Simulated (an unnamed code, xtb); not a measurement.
# Relative energy of two structures of C2FO−

Structure X: a triplet given by its coordinates. Structure Y: `[C]=C([O-])F`, a singlet. Both are isolated ions in the gas phase, relaxed with B3LYP-D3(BJ)/def2-SVPD.

X (Å):

```yaml
atoms:
  - { symbol: C, position_ang: [-0.4294, 1.7295, -1.9218] }
  - { symbol: C, position_ang: [-0.4080, 2.5929, -0.7943] }
  - { symbol: F, position_ang: [-1.3695, 0.6074, -1.7720] }
  - { symbol: O, position_ang: [0.1615, 1.7142, -2.9885] }
```

Close contacts (Å): C1–C2 1.42, C1–F3 1.47, C1–O4 1.22.

Y (Å):

```yaml
atoms:
  - { symbol: C, position_ang: [-0.4233, 1.7310, -1.9291] }
  - { symbol: C, position_ang: [-0.4404, 2.5274, -0.8250] }
  - { symbol: F, position_ang: [-1.3801, 0.6385, -1.7261] }
  - { symbol: O, position_ang: [0.1983, 1.7470, -2.9965] }
```

Q: Estimate which is lower in electronic energy at CCSD(T)/def2-TZVPPD, and by roughly how much.

A: Too close to call at this level: CCSD(T)/def2-TZVPPD gives E(Y) − E(X) = −2.14 kJ/mol.

Level by level:

| level | geometry | E(Y) − E(X) (kJ/mol) | departure from the last row (kJ/mol) | job, with rough time for the two |
| --- | --- | --- | --- | --- |
| B3LYP-D3(BJ)/def2-SVPD | B3LYP-D3(BJ)/def2-SVPD | +5.64 | +7.78 | optimisation, 75 s |
| HF/def2-TZVPPD | B3LYP-D3(BJ)/def2-SVPD | +73.94 | +76.08 | part of the CCSD(T) run |
| MP2/def2-TZVPPD | B3LYP-D3(BJ)/def2-SVPD | +0.50 | +2.64 | part of the CCSD(T) run |
| CCSD(T)/def2-TZVPPD | B3LYP-D3(BJ)/def2-SVPD | −2.14 |  | single point, 3.2 min |

The largest departure from CCSD(T)/def2-TZVPPD is that of HF/def2-TZVPPD, 76.08 kJ/mol. Levels run at GFN2-xTB geometries aren't shown.

With harmonic frequencies from B3LYP-D3(BJ)/def2-SVPD (ideal gas, rigid rotor, one conformer each, 298.15 K, 1 atm): the zero-point term adds +0.27 kJ/mol; ΔH is −1.39 and ΔG +0.44 kJ/mol.

The T1 diagnostic of structure Y is large, so the coupled-cluster value is less sure. Open shells are spin-unrestricted. The correlated steps freeze 4 core orbitals. ΔG holds the spin degeneracy. Programs: unnamed code; the last row on 1 thread of Intel(R) Xeon(R) Processor @ 2.50GHz (Skylake/Cascade Lake) on a shared host.

Timing: on one thread of Intel Xeon at 2.5 GHz (Skylake/Cascade Lake). The machines were shared, and the unnamed code was a development build.
